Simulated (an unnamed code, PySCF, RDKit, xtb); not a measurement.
# CH4LiN: from the formula to a structure, part 2 of 2

Only the formula CH4LiN is given. Aim: find the structure of lowest free energy at 298.15 K, then its properties.

xtb, the unnamed code and PySCF; isolated molecules.

## 11. Free energies and the winner

Energies in kcal/mol from c878a; G adds the thermal terms to the CCSD(T)/def2-TZVPP energy.

| label | SMILES | spin | PBE0-D3(BJ)/def2-SVP | HF/def2-TZVPP | MP2/def2-TZVPP | CCSD(T)/def2-TZVPP | G | share at equilibrium | T1 |
| --- | --- | --- | --- | --- | --- | --- | --- | --- | --- |
| c878a | [Li][NH]C | singlet | 0.0 | 0.0 | 0.0 | 0.0 | 0.0 | 100.0 % | 0.011 |
| c724a | [Li]1[CH2][NH2]1 ‡ | singlet | 13.7 | 14.8 | 14.3 | 13.6 | 13.8 | < 0.1 % | 0.009 |
| c226 | [LiH][NH][CH2] ‡ | singlet | 21.8 | 12.6 | 23.5 | 19.2 | 14.6 | < 0.1 % | 0.012 |

‡ marks the bonded skeleton alone, with all bonds drawn single: no Lewis structure was assigned that passes a check against the bond lengths.

Lowest found: c878a, `[Li][NH]C`, a singlet of point group Cs. Bond lengths: C1–N3 1.436 Å, Li2–N3 1.726 Å, N3–H4 1.022 Å, C1–H5 1.116 Å, C1–H6 1.116 Å, C1–H7 1.108 Å. Angles: C1–N3–Li2 132.0°, C1–N3–H4 107.3°, Li2–N3–H4 120.7°, N3–C1–H5 115.0°, N3–C1–H6 115.0°, N3–C1–H7 110.9°, H5–C1–H6 105.0°, H5–C1–H7 105.0°, H6–C1–H7 105.0°.

```xyz
7

C     1.9840    0.8027    0.2655
Li   -0.6742    0.2098    1.2352
N     0.5602    0.6786    0.1242
H     0.3273    0.9338   -0.8372
H     2.3873    1.8291    0.0943
H     2.5838    0.1412   -0.4038
H     2.3034    0.5368    1.2925
```

## 12. Density, orbitals and dipole (PBE0/def2-TZVPD)

File input.yaml:

```yaml
crystal:
  periodic: [false, false, false]
  atoms:
    - symbol: C
      position_ang: [1.983979, 0.802705, 0.265546]
    - symbol: Li
      position_ang: [-0.674172, 0.209834, 1.235156]
    - symbol: N
      position_ang: [0.560183, 0.678622, 0.124151]
    - symbol: H
      position_ang: [0.327318, 0.933762, -0.837237]
    - symbol: H
      position_ang: [2.387323, 1.829079, 0.094329]
    - symbol: H
      position_ang: [2.583802, 0.141186, -0.403762]
    - symbol: H
      position_ang: [2.303435, 0.536834, 1.292531]
basis:
  gaussian:
    orbitals: def2-TZVPD
magnetization:
  spin_polarized: false
hamiltonian:
  xc: pbe0
output: {forces: true, orbitals: {seedname: orbitals}}
```

On the command line:

```
$ dft run input.yaml --threads 1 --pin off --max-ram 2610MiB --events-out events.jsonl --progress --plain --runs-dir runs
```

The program printed (excerpt; [...] marks lines left out):

```text
Warning: RAYON_NUM_THREADS=1 ignored (pool sized by the plan → 1); use --threads N
Functional definition: PBE0
  name "PBE0"
[...]
722 factors; their error is unknown
[...]
mean field -2793.87245452 eV, -102.6729189489 hartree, gradient 2.6e-5 eV, S^2 0.000000; 0 other end points of the search recorded, 0 dependent functions left out
[...]
reference -2793.87249823 eV, -102.6729205553 hartree; 10, 10 occupied and 117, 117 virtual orbitals, 722 factors
Total energy: -2793.87249823 eV, -102.6729205553 hartree
Atom 0 at     1.983979     0.802705     0.265546 Å, force     0.620553     0.047587     0.084346 eV/Å
Atom 1 at    -0.674172     0.209834     1.235156 Å, force    -0.061554    -0.022747     0.052391 eV/Å
Atom 2 at     0.560183     0.678622     0.124151 Å, force    -0.076598     0.100975    -0.373693 eV/Å
Atom 3 at     0.327318     0.933762    -0.837237 Å, force     0.020413    -0.075777     0.266910 eV/Å
Atom 4 at     2.387323     1.829079     0.094329 Å, force    -0.172748    -0.254982     0.046565 eV/Å
Atom 5 at     2.583802     0.141186    -0.403762 Å, force    -0.219333     0.146394     0.165270 eV/Å
Atom 6 at     2.303435     0.536834     1.292531 Å, force    -0.110733     0.058550    -0.241789 eV/Å
Dipole moment:    -0.854435    -0.275606     0.602279 e Å
```

Run time: 2.6 s. Hardware: 1 thread of Intel Xeon Platinum 8375C at 2.90GHz (Ice Lake), shared host.

## 13. Frequencies after a tight-binding relaxation (GFN2-xTB)

File start.xyz:

```xyz
7
c878a
C      1.983979     0.802705     0.265546
Li    -0.674172     0.209834     1.235156
N      0.560183     0.678622     0.124151
H      0.327318     0.933762    -0.837237
H      2.387323     1.829079     0.094329
H      2.583802     0.141186    -0.403762
H      2.303435     0.536834     1.292531
```

On the command line:

```
$ xtb start.xyz --gfn 2 --ohess tight
```

The program printed (excerpt; [...] marks lines left out):

```text
* xtb version 6.7.1
[...]
          :  # basis functions                  16          :
[...]
          :  # electrons                        14          :
[...]
          :  Hamiltonian                  GFN2-xTB          :
[...]
          :  net charge                          0          :
          :  unpaired electrons                  0          :
[...]
   *** convergence criteria satisfied after 11 iterations ***
[...]
   *** GEOMETRY OPTIMIZATION CONVERGED AFTER 6 ITERATIONS ***
[...]
   *** convergence criteria satisfied after 3 iterations ***
[...]
         ::                     SUMMARY                     ::
         :::::::::::::::::::::::::::::::::::::::::::::::::::::
         :: total energy              -7.330721996858 Eh    ::
         :: gradient norm              0.000088252921 Eh/a0 ::
         :: HOMO-LUMO gap              1.907818765560 eV    ::
         ::.................................................::
         :: SCC energy                -7.418318337122 Eh    ::
         :: -> isotropic ES            0.053958444336 Eh    ::
         :: -> anisotropic ES          0.008893864505 Eh    ::
         :: -> anisotropic XC          0.004580252414 Eh    ::
         :: -> dispersion             -0.002109281454 Eh    ::
         :: repulsion energy           0.087596340263 Eh    ::
         :: add. restraining           0.000000000000 Eh    ::
         :: total charge               0.000000000000 e     ::
         :::::::::::::::::::::::::::::::::::::::::::::::::::::
[...]
         7        2.0000           -0.2724573              -7.4139 (HOMO)
         8                         -0.2023462              -5.5061 (LUMO)
[...]
     #   Z          covCN         q      C6AA      α(0)
     1   6 C        3.763     0.007    20.501     6.454
     2   3 Li       0.812     0.460    40.551    20.040
     3   7 N        2.475    -0.559    35.281     8.821
     4   1 H        0.878     0.104     1.756     2.075
     5   1 H        0.923    -0.007     3.183     2.790
     6   1 H        0.923    -0.007     3.183     2.790
     7   1 H        0.924     0.002     3.029     2.722
[...]
          | TOTAL ENERGY               -7.330721996858 Eh   |
          | TOTAL ENTHALPY             -7.274352400922 Eh   |
          | TOTAL FREE ENERGY          -7.305272027690 Eh   |
          | GRADIENT NORM               0.000088248102 Eh/α |
[...]
```

## 14. Electronic excitations (TD-CAM-B3LYP/def2-SVPD)

An in-house driver calls PySCF's response routines at TD-CAM-B3LYP/def2-SVPD; it has no typed input.

The program printed:

```text
coarse grid: 5704 points
cycle   1  E = -102.5371648858  dE =  1.618e-02  |g| = 6.027e-01  |ddm| = 2.794e+00
cycle   2  E = -102.4336852388  dE =  1.035e-01  |g| = 9.038e-01  |ddm| = 1.346e+00
cycle   3  E = -102.6297322002  dE = -1.960e-01  |g| = 3.202e-02  |ddm| = 7.033e-01
cycle   4  E = -102.6300734353  dE = -3.412e-04  |g| = 8.532e-03  |ddm| = 6.129e-02
cycle   5  E = -102.6301000684  dE = -2.663e-05  |g| = 1.972e-03  |ddm| = 1.601e-02
cycle   6  E = -102.6301028306  dE = -2.762e-06  |g| = 5.445e-04  |ddm| = 5.060e-03
final grid: 54536 points
cycle   7  E = -102.6423445376  dE = -6.244e-05  |g| = 2.828e-03  |ddm| = 4.290e-02
cycle   8  E = -102.6423457560  dE = -1.218e-06  |g| = 2.185e-03  |ddm| = 6.082e-03
cycle   9  E = -102.6423469284  dE = -1.172e-06  |g| = 5.464e-04  |ddm| = 2.422e-03
cycle  10  E = -102.6423470087  dE = -8.027e-08  |g| = 2.885e-04  |ddm| = 9.167e-04
cycle  11  E = -102.6423470304  dE = -2.167e-08  |g| = 4.684e-05  |ddm| = 2.639e-04
cycle  12  E = -102.6423470321  dE = -1.731e-09  |g| = 9.597e-06  |ddm| = 1.282e-04
cycle  13  E = -102.6423470323  dE = -1.682e-10  |g| = 2.447e-06  |ddm| = 4.692e-05
converged SCF energy = -102.6423470323

Static polarisability (au): isotropic 38.816, principal 30.970 39.567 45.910

Singlet excitations
state   eV       nm        f      main configurations
  1   2.3475    528.2   0.02464   H->L 0.95
  2   3.6652    338.3   0.00078   H->L+1 0.93
  3   4.1705    297.3   0.01022   H->L+3 0.94
  4   4.2758    290.0   0.10090   H->L+2 0.98
  5   4.8983    253.1   0.01382   H-1->L 0.93
  6   5.3632    231.2   0.00063   H->L+4 0.94
  7   6.0192    206.0   0.00043   H->L+6 0.88
  8   6.1638    201.1   0.05356   H->L+5 0.94

Triplet excitations (Tamm-Dancoff, eV): 2.3376 3.6937 3.7290
```

The roots found:

| excited state | energy (eV) | strength |
| --- | --- | --- |
| 1 | 2.348 | 0.0246 |
| 2 | 3.665 | 0.0008 |
| 3 | 4.170 | 0.0102 |
| 4 | 4.276 | 0.1009 |
| 5 | 4.898 | 0.0138 |
| 6 | 5.363 | 0.0006 |
| 7 | 6.019 | 0.0004 |
| 8 | 6.164 | 0.0536 |

## 15. NMR shieldings (GIAO PBE0/pcSseg-1)

An in-house driver calls PySCF's response routines at GIAO PBE0/pcSseg-1; it has no typed input.

The program printed:

```text
coarse grid: 5704 points
cycle   1  E = -102.5100382833  dE =  3.817e-02  |g| = 6.354e-01  |ddm| = 2.045e+00
cycle   2  E = -101.3894797906  dE =  1.121e+00  |g| = 1.601e+00  |ddm| = 2.444e+00
cycle   3  E = -102.5889824864  dE = -1.200e+00  |g| = 2.754e-01  |ddm| = 2.345e+00
cycle   4  E = -102.6082858149  dE = -1.930e-02  |g| = 9.310e-02  |ddm| = 2.124e-01
cycle   5  E = -102.6110269688  dE = -2.741e-03  |g| = 2.831e-02  |ddm| = 1.345e-01
cycle   6  E = -102.6112016529  dE = -1.747e-04  |g| = 1.282e-02  |ddm| = 2.579e-02
cycle   7  E = -102.6112340435  dE = -3.239e-05  |g| = 3.351e-03  |ddm| = 7.515e-03
cycle   8  E = -102.6112364873  dE = -2.444e-06  |g| = 1.061e-03  |ddm| = 2.462e-03
final grid: 54536 points
cycle   9  E = -102.6201257814  dE = -6.932e-05  |g| = 5.185e-03  |ddm| = 1.721e-02
cycle  10  E = -102.6201214364  dE =  4.345e-06  |g| = 6.557e-03  |ddm| = 8.218e-03
cycle  11  E = -102.6201319051  dE = -1.047e-05  |g| = 1.009e-03  |ddm| = 5.416e-03
cycle  12  E = -102.6201321011  dE = -1.961e-07  |g| = 3.390e-04  |ddm| = 9.099e-04
cycle  13  E = -102.6201321258  dE = -2.463e-08  |g| = 2.627e-05  |ddm| = 2.170e-04
cycle  14  E = -102.6201321260  dE = -1.809e-10  |g| = 4.526e-06  |ddm| = 3.426e-05
converged SCF energy = -102.6201321260

GIAO shielding tensors (ppm)
atom      isotropic    diamagn.    paramagn.     s11        s22        s33       span
  0 C      143.709     237.072     -93.363    117.683    135.650    177.795     60.112
  1 Li      85.205     101.129     -15.924     72.220     82.890    100.505     28.285
  2 N      225.426     317.893     -92.467    187.751    235.605    252.922     65.170
  3 H       31.601      32.330      -0.728     25.397     32.033     37.375     11.978
  4 H       27.928      26.115       1.813     23.121     26.102     34.560     11.439
  5 H       27.929      26.980       0.950     23.126     26.104     34.559     11.433
  6 H       28.416      27.690       0.726     25.183     26.654     33.412      8.229
```

Isotropic shieldings, averaged over atoms that the bond graph makes equivalent (absolute, not shifts):

| atoms | shielding (ppm) |
| --- | --- |
| C1 | 143.7 |
| Li2 | 85.2 |
| N3 | 225.4 |
| H4 | 31.60 |
| H5, H6, H7 | 28.09 |

## 16. The cation at the same geometry (PBE0/def2-TZVPD)

File input.yaml:

```yaml
basis:
  gaussian:
    orbitals: def2-TZVPD
crystal:
  periodic: [false, false, false]
  atoms:
    - {symbol: C, position_ang: [1.983979, 0.802705, 0.265546]}
    - {symbol: Li, position_ang: [-0.674172, 0.209834, 1.235156]}
    - {symbol: "N", position_ang: [0.560183, 0.678622, 0.124151]}
    - {symbol: H, position_ang: [0.327318, 0.933762, -0.837237]}
    - {symbol: H, position_ang: [2.387323, 1.829079, 0.094329]}
    - {symbol: H, position_ang: [2.583802, 0.141186, -0.403762]}
    - {symbol: H, position_ang: [2.303435, 0.536834, 1.292531]}
hamiltonian:
  xc: {name: PBE0}
magnetization:
  spin_polarized: true
  initial_magnetization: 1
total_charge: 1
```

On the command line:

```
$ dft run input.yaml --threads 1 --pin off --max-ram 2610MiB --events-out events.jsonl --progress --plain --runs-dir runs
```

The program printed:

```text
Warning: RAYON_NUM_THREADS=1 ignored (pool sized by the plan → 1); use --threads N
[... 2 set-up lines as earlier in the session ...]
  parameter a = 0.25
  parameter kappa = 0.804
  parameter beta = 0.06672455060314922
  exchange = (1 - a)*pbe_x(kappa = kappa, mu = beta*pi^2/3) + a*exact_x
  correlation = pbe_c(beta = beta)
722 factors; their error is unknown
mean field evaluation 1: about -2774.3494 eV, gradient 5.5e1 eV
mean field evaluation 2: about -2765.6636 eV, gradient 6.7e1 eV
mean field evaluation 4: about -2787.2671 eV, gradient 5.3e0 eV
mean field evaluation 8: about -2787.3882 eV, gradient 3.9e-2 eV
mean field evaluation 16: about -2787.3796 eV, gradient 2.9e-5 eV
mean field -2787.37956602 eV, -102.4343096975 hartree, gradient 2.9e-5 eV, S^2 0.754738; 0 other end points of the search recorded, 0 dependent functions left out
reference -2787.37959487 eV, -102.4343107576 hartree; 10, 9 occupied and 117, 118 virtual orbitals, 722 factors
Total energy: -2787.37959487 eV, -102.4343107576 hartree
```

It took 3.6 s on 1 thread of Intel Xeon Platinum 8375C at 2.90GHz (Ice Lake), shared host.

Difference from the parent: 6.49 eV.

## 17. The anion at the same geometry (PBE0/def2-TZVPD)

File input.yaml:

```yaml
crystal:
  periodic: [false, false, false]
  atoms:
    - symbol: C
      position_ang: [1.983979, 0.802705, 0.265546]
    - symbol: Li
      position_ang: [-0.674172, 0.209834, 1.235156]
    - symbol: N
      position_ang: [0.560183, 0.678622, 0.124151]
    - symbol: H
      position_ang: [0.327318, 0.933762, -0.837237]
    - symbol: H
      position_ang: [2.387323, 1.829079, 0.094329]
    - symbol: H
      position_ang: [2.583802, 0.141186, -0.403762]
    - symbol: H
      position_ang: [2.303435, 0.536834, 1.292531]
basis:
  gaussian: {orbitals: def2-TZVPD}
total_charge: -1
scf: {lower_state_search: off}
magnetization: {spin_polarized: true, initial_magnetization: 1}
hamiltonian: {xc: pbe0}
```

On the command line:

```
$ dft run input.yaml --threads 1 --pin off --max-ram 2610MiB --events-out events.jsonl --progress --plain --runs-dir runs
```

The program printed (excerpt; [...] marks lines left out):

```text
Warning: RAYON_NUM_THREADS=1 ignored (pool sized by the plan → 1); use --threads N
[... 2 set-up lines as earlier in the session ...]
[...]
722 factors; their error is unknown
[...]
mean field -2794.10296144 eV, -102.6813899220 hartree, gradient 4.4e-6 eV, S^2 0.750537; 0 other end points of the search recorded, 0 dependent functions left out
reference -2794.10302921 eV, -102.6813924125 hartree; 11, 10 occupied and 116, 117 virtual orbitals, 722 factors
Total energy: -2794.10302921 eV, -102.6813924125 hartree
Checks for a lower state left out: stability, starts, cluster_reference, orbital_swaps, neighbouring_geometries, increment
```

Wall time 2.6 s (1 thread of Intel Xeon Platinum 8375C at 2.90GHz (Ice Lake), shared host).

Parent less the species with the added electron: 0.23 eV.

## 18. The triplet at the same geometry (PBE0/def2-TZVPD)

File input.yaml:

```yaml
crystal:
  periodic: [false, false, false]
  atoms:
    - {symbol: C, position_ang: [1.983979, 0.802705, 0.265546]}
    - {symbol: Li, position_ang: [-0.674172, 0.209834, 1.235156]}
    - {symbol: "N", position_ang: [0.560183, 0.678622, 0.124151]}
    - {symbol: H, position_ang: [0.327318, 0.933762, -0.837237]}
    - {symbol: H, position_ang: [2.387323, 1.829079, 0.094329]}
    - {symbol: H, position_ang: [2.583802, 0.141186, -0.403762]}
    - {symbol: H, position_ang: [2.303435, 0.536834, 1.292531]}
basis:
  gaussian: {orbitals: def2-TZVPD}
magnetization: {spin_polarized: true, initial_magnetization: 2}
hamiltonian: {xc: {name: PBE0}}
```

On the command line:

```
$ dft run input.yaml --threads 1 --pin off --max-ram 2610MiB --events-out events.jsonl --progress --plain --runs-dir runs
```

The program printed (excerpt; [...] marks lines left out):

```text
Warning: RAYON_NUM_THREADS=1 ignored (pool sized by the plan → 1); use --threads N
[... 7 set-up lines as earlier in the session ...]
722 factors; their error is unknown
mean field evaluation 1: about -2785.8698 eV, gradient 3.4e1 eV
mean field evaluation 2: about -2783.0826 eV, gradient 4.2e1 eV
mean field evaluation 4: about -2791.5974 eV, gradient 2.8e0 eV
mean field evaluation 8: about -2791.6341 eV, gradient 2.8e-2 eV
mean field evaluation 16: about -2791.6255 eV, gradient 6.4e-5 eV
mean field -2791.62550218 eV, -102.5903449733 hartree, gradient 6.4e-5 eV, S^2 2.004484; 0 other end points of the search recorded, 0 dependent functions left out
reference -2791.62554645 eV, -102.5903466004 hartree; 11, 9 occupied and 116, 118 virtual orbitals, 722 factors
Total energy: -2791.62554645 eV, -102.5903466004 hartree
```

It took 3.6 s on 1 thread of Intel Xeon Platinum 8375C at 2.90GHz (Ice Lake), shared host.

It lies 2.25 eV above the singlet.

## 19. Stability of the closed-shell solution (PBE0/def2-SVP)

File run.py:

```python
from pyscf import gto, dft

system = gto.M(
    atom=[
    ('C', (1.983979, 0.802705, 0.265546)),
    ('Li', (-0.674172, 0.209834, 1.235156)),
    ('N', (0.560183, 0.678622, 0.124151)),
    ('H', (0.327318, 0.933762, -0.837237)),
    ('H', (2.387323, 1.829079, 0.094329)),
    ('H', (2.583802, 0.141186, -0.403762)),
    ('H', (2.303435, 0.536834, 1.292531)),
],
    basis='def2-svp',
    max_memory=1860,
    verbose=3,
)

ks = dft.RKS(system)
ks.xc = 'pbe0'
ks = ks.density_fit(auxbasis='def2-universal-jkfit')
ks.max_cycle = 100
ks.grids.level = 3
ks.kernel()
if not ks.converged:
    ks = ks.newton().run(ks.mo_coeff, ks.mo_occ)

e_final = ks.e_tot
print('E(%s) = %.9f' % ('PBE0', e_final))
mo_i, mo_e, stable_i, stable_e = ks.stability(internal=True, external=True, return_status=True)
print('stable: internal', stable_i, 'external', stable_e)
```

On the command line:

```
$ OMP_NUM_THREADS=1 python run.py
```

The program printed:

```text
converged SCF energy = -102.558022847222
E(PBE0) = -102.558022847
<class 'pyscf.df.df_jk.DFRKS'> wavefunction is stable in the internal stability analysis
<class 'pyscf.df.df_jk.DFRKS'> wavefunction is stable in the real -> complex stability analysis
<class 'pyscf.df.df_jk.DFRKS'> wavefunction is stable in the RHF/RKS -> UHF/UKS stability analysis
stable: internal True external True
```

## 20. Summary of results

This closing draws on all 2 parts.

| quantity | value |
| --- | --- |
| lowest structure found | [Li][NH]C, singlet, Cs |
| next finalist | [Li]1[CH2][NH2]1 ‡, singlet, 13.8 kcal/mol higher in G |
| share at equilibrium, among the finalists | 100.0 % |
| funnel | 23 starts, 11 minima at GFN2-xTB, 8 screening runs, 3 relaxed, 3 ranked |
| harmonic wavenumbers, lowest and highest (PBE0-D3(BJ)/def2-SVP) | 175 and 3516 cm⁻¹ |
| rotational constants, same geometry | 1.993, 0.3667, 0.3288 cm⁻¹ |
| dipole moment (PBE0/def2-TZVPD) | 5.19 D |
| HOMO energy (PBE0/def2-TZVPD) | -4.30 eV |
| LUMO energy (PBE0/def2-TZVPD) | -0.99 eV |
| HOMO–LUMO gap (PBE0/def2-TZVPD) | 3.31 eV |
| lowest excitation (TD-CAM-B3LYP/def2-SVPD) | 2.35 eV (f = 0.025) |
| strongest of the states computed, same level | 4.28 eV (f = 0.101) |
| lowest triplet excitation, same level, Tamm-Dancoff | 2.34 eV |
| vertical ionisation energy | 6.49 eV |
| vertical electron affinity | 0.23 eV |
| vertical triplet less singlet | +2.25 eV |

What this shows: The lowest structure found is `[Li][NH]C`. The margin of 13.8 kcal/mol over the next finalist is beyond the usual error of the last level; it says nothing of structures that weren't ranked. PBE0-D3(BJ)/def2-SVP, HF/def2-TZVPP and MP2/def2-TZVPP already put its bonding pattern lowest among the structures in one piece. The search is not exhaustive (a finite list of starts, one conformer a finalist), so a lower isomer can't be ruled out. Patterns outside the rules of the enumeration were met only by chance. Bonds to the alkali or alkaline-earth atom are largely ionic, and its place along soft bends is ill-defined. The lowest isomer need not be the one that is made and kept in a bottle, which depends on barriers.

‡ marks the bonded skeleton alone, with all bonds drawn single: no Lewis structure was assigned that passes a check against the bond lengths.
